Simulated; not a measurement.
Rock-salt ScN was calculated with LDA (PAW).

Settings: plane-wave cutoff 520 eV, 14×14×14 k mesh, Fermi–Dirac smearing 0.01 eV, scalar-relativistic PAW data made under PBE.

Pressure at four volumes; x = ln(V/10.850 Å³). One pressure is withheld.

```tsv
V (Å³/atom)	x	P (GPa)
10.199	-0.0619	15.94
10.850	0.0000	-0.01
11.284	0.0392	-8.27
11.501	0.0583	?
```

Problem. Pass a parabola P(x) through the three rows shown, estimate the bulk modulus and its pressure derivative near zero pressure, and predict the withheld pressure.

Solution. Slopes between the rows: (-0.01 − (15.94))/(0.0000 − (-0.0619)) = -257.67 and (-8.27 − (-0.01))/(0.0392 − (0.0000)) = -210.71 GPa. Their difference over the span 0.1011 is c = 46.96/0.1011 = 464.5 GPa, so P(x) = 15.94 + (-257.67)(x − (-0.0619)) + 464.5 (x − (-0.0619))(x − (0.0000)). At the middle row B = −dP/dx = −[-257.67 + 464.5 × 0.0619] = 228.9 GPa, and B′ = dB/dP = 2c/B = 4.1. At x = 0.0583 the parabola gives -11.78 GPa; the run gives -11.80 GPa. The Birch–Murnaghan fit to the energies at all volumes has B0 = 228 GPa and B′ = 4.0.

Note: the gap of the solid is closed in this run; this level leaves the solid without a gap, although one is measured.
